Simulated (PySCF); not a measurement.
Basis-set dependence of population analyses: `C[C@H](F)[C@@H](C)F`

Compound: C4H8F2.
Structure used (PBE0-D3(BJ)/def2-SVP), in Å, numbered top down from 1:
```xyz
14
C4H8F2 angstrom
C     -1.8489   -0.5303    0.0471
C     -0.6727    0.3516    0.3778
F     -0.6580    1.4456   -0.4672
C      0.6710   -0.3516    0.2300
C      1.8471    0.5300    0.5617
F      0.6560   -1.4463    1.0742
H     -1.7825   -0.8823   -0.9937
H     -2.7907    0.0229    0.1693
H     -1.8593   -1.4029    0.7142
H     -0.7537    0.7308    1.4134
H      0.7522   -0.7300   -0.8058
H      2.7891   -0.0225    0.4380
H      1.8567    1.4038   -0.1039
H      1.7810    0.8802    1.6031
```

PBE0 throughout (PySCF), one geometry, spherical d and f functions. Isolated species at its PBE0-D3(BJ)/def2-SVP geometry (one conformer only). Atoms taken as equivalent share a column and are averaged.

Mulliken charges (e):

```
        basis  functions   C1/C5   C2/C4   F3/F6  H7 (×6)  H10/H11
       STO-3G         38  -0.248  +0.036  -0.122   +0.087   +0.072
        6-31G         70  -0.516  +0.138  -0.349   +0.186   +0.169
       6-31G*        100  -0.571  +0.199  -0.354   +0.190   +0.155
     def2-SVP        124  -0.051  +0.136  -0.279   +0.055   +0.030
6-311+G(2d,p)        210  -0.559  +0.199  -0.264   +0.165   +0.130
    def2-TZVP        234  -0.359  +0.121  -0.231   +0.132   +0.072
```

IAO charges (e):

```
        basis  functions   C1/C5   C2/C4   F3/F6  H7 (×6)  H10/H11
       STO-3G         38  -0.413  +0.017  -0.144   +0.141   +0.118
        6-31G         70  -0.453  +0.147  -0.315   +0.160   +0.141
       6-31G*        100  -0.434  +0.178  -0.323   +0.151   +0.127
     def2-SVP        124  -0.423  +0.180  -0.326   +0.148   +0.127
6-311+G(2d,p)        210  -0.444  +0.178  -0.339   +0.156   +0.136
    def2-TZVP        234  -0.445  +0.181  -0.338   +0.156   +0.134
```

Hirshfeld charges (e):

| basis | functions | C1/C5 | C2/C4 | F3/F6 | H7 (×6) | H10/H11 |
| --- | --- | --- | --- | --- | --- | --- |
| STO-3G | 38 | -0.050 | +0.077 | -0.093 | +0.020 | +0.006 |
| 6-31G | 70 | -0.110 | +0.070 | -0.130 | +0.044 | +0.038 |
| 6-31G* | 100 | -0.109 | +0.065 | -0.119 | +0.043 | +0.036 |
| def2-SVP | 124 | -0.125 | +0.060 | -0.109 | +0.045 | +0.037 |
| 6-311+G(2d,p) | 210 | -0.126 | +0.049 | -0.114 | +0.048 | +0.045 |
| def2-TZVP | 234 | -0.130 | +0.051 | -0.110 | +0.048 | +0.044 |

Question: Which scheme is steadiest as the basis changes?

Answer: Largest range over the bases for any column: Hirshfeld 0.08 e, IAO 0.19 e, Mulliken 0.52 e. Hirshfeld charges move least and Mulliken charges most, counted in e. Without the minimal STO-3G basis the ranges are Hirshfeld 0.02, IAO 0.03, Mulliken 0.52 e.

Question: How much do the charges still move between the two largest bases, 6-311+G(2d,p) and def2-TZVP?

Answer: At most, over all atoms: Mulliken 0.200 e, IAO 0.003 e, Hirshfeld 0.004 e.

Question: What do the same runs give for the total energy and the frontier levels?

Answer: 
```json
{"basis": "STO-3G", "energy (Eh)": "-351.8010", "HOMO (eV)": "-4.58", "LUMO (eV)": "7.60"}
{"basis": "6-31G", "energy (Eh)": "-356.4618", "HOMO (eV)": "-8.81", "LUMO (eV)": "2.54"}
{"basis": "6-31G*", "energy (Eh)": "-356.5363", "HOMO (eV)": "-8.64", "LUMO (eV)": "2.78"}
{"basis": "def2-SVP", "energy (Eh)": "-356.2809", "HOMO (eV)": "-8.86", "LUMO (eV)": "2.16"}
{"basis": "6-311+G(2d,p)", "energy (Eh)": "-356.6618", "HOMO (eV)": "-9.05", "LUMO (eV)": "0.51"}
{"basis": "def2-TZVP", "energy (Eh)": "-356.6937", "HOMO (eV)": "-8.98", "LUMO (eV)": "1.50"}
```

Wall-clock times with 14 atoms in the input: PBE0/STO-3G NMR shielding, 2.4 s; PBE0/6-31G NMR shielding, 4.3 s; PBE0/6-31G* NMR shielding, 6.1 s; PBE0/def2-SVP NMR shielding, 7.4 s; PBE0/6-311+G(2d,p) NMR shielding, 16 s; PBE0/def2-TZVP NMR shielding, 19 s. They ran on one thread (processor not recorded). This isn't a like-for-like benchmark.
